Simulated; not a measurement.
**How the smallest direct gap on the k points sampled of 1T (CdI2-type) HfS2 moves with the method**

No measured value is used here.

```csv
level (code),value (eV),cell (Å³/atom)
LDA+SOC,1.67,22.26
BLYP,1.87,22.26
PBE+SOC,1.97,26.22
PBEsol+SOC,(withheld),22.26
RPBE,1.93,22.26
PBE0,(withheld),22.26
Hartree–Fock,9.17,22.26
```

Task: Fill in the missing entries.

Result: 
- PBEsol+SOC, value (eV): 1.76
- PBE0, value (eV): 3.52

At these levels the smallest gap is indirect and lower: LDA+SOC 0.86, BLYP 1.05, PBE+SOC 1.18, PBEsol+SOC 0.92, RPBE 1.09, PBE0 2.53, Hartree–Fock 7.94 eV. Computed values are for a static lattice. Spin–orbit coupling is included only where a level's name says +SOC; with heavier elements it mostly lowers gaps and can invert bands.  PBE+SOC: for a layered or molecular solid the relaxed cell lies over 5 % above the published volume, where the minimum can be shallow. PBE+SOC: the cell comes from a level without a dispersion term, which matters for the spacing of layers, chains or molecules. PBE+SOC is at the level's own relaxed cell; all other levels share one published cell and the same atomic positions (relaxed with PBEsol). Cutoffs and k meshes differ between the levels. The program's density-functional and Hartree–Fock values are scalar-relativistic unless marked +SOC, with PAW data made under PBE.
